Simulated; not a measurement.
`NC(O)=S`, one more setting.

```yaml
crystal:
  periodic: [false, false, false]
  atoms:
    - {symbol: N, position_ang: [-0.454024, 0.918920, -0.119130]}
    - {symbol: C, position_ang: [-0.040709, -0.338697, 0.050981]}
    - {symbol: O, position_ang: [1.290528, -0.425292, -0.043129]}
    - {symbol: S, position_ang: [-1.011294, -1.637826, 0.340406]}
    - {symbol: H, position_ang: [-1.435359, 1.116380, -0.072451]}
    - {symbol: H, position_ang: [0.206558, 1.656373, -0.293168]}
    - {symbol: H, position_ang: [1.505500, -1.357759, 0.090689]}
basis:
  gaussian: {orbitals: def2-mTZVPP}
hamiltonian: {xc: {name: B2GP-PLYP}}
scf: {lower_state_search: light}
output: {forces: true}
```

```sh
$ dft run in.yaml --threads 2 --pin off --events-out ev --progress --plain --max-ram 4352MiB
```

Output, abridged:

```
Functional definition: B2GP-PLYP
991 factors; integrals over basis functions are off by at most 1.5e-3 eV
mean field evaluation 1: about -15440.0418 eV, gradient 4.0e1 eV
mean field evaluation 2: about -15440.0455 eV, gradient 4.0e1 eV
mean field evaluation 4: about -15442.8434 eV, gradient 3.9e0 eV
mean field evaluation 8: about -15442.8777 eV, gradient 1.1e-1 eV
mean field evaluation 16: about -15442.8777 eV, gradient 6.7e-5 eV
mean field -15442.87774525 eV, -567.5152895795 hartree, gradient 3.3e-6 eV, S^2 0.000000; 0 other end points of the search recorded, 0 dependent functions left out
8 core orbitals not correlated: weight in the atoms' cores, before any rotation towards them, 1.000 or more for the frozen orbitals, at most 0.000 for the correlated occupied ones
reference -15442.87784020 eV, -567.5152930689 hartree; 12, 12 occupied and 89, 89 virtual orbitals, 991 factors
second order -21.30306912 eV of doubles, -0.00000000 eV of singles
Total energy: -15450.54694509 eV, -567.7971274751 hartree
Atom 0 at    -0.454024     0.918920    -0.119130 Å, force    -0.068396     0.250860    -0.035499 eV/Å
Atom 1 at    -0.040709    -0.338697     0.050981 Å, force    -0.063869     0.151529    -0.019296 eV/Å
Atom 2 at     1.290528    -0.425292    -0.043129 Å, force     0.376409    -0.022778    -0.026669 eV/Å
Atom 3 at    -1.011294    -1.637826     0.340406 Å, force    -0.302708    -0.375022     0.085276 eV/Å
Atom 4 at    -1.435359     1.116380    -0.072451 Å, force     0.019993     0.020708    -0.004661 eV/Å
Atom 5 at     0.206558     1.656373    -0.293168 Å, force    -0.028192    -0.013447     0.004411 eV/Å
Atom 6 at     1.505500    -1.357759     0.090689 Å, force     0.066763    -0.011850    -0.003562 eV/Å
Dipole moment:     0.246199     0.619818    -0.120976 e Å
```

It took 6 s on 2 threads of an Arm Neoverse V1 on a shared host, with 0.25 GiB of host memory at the peak.
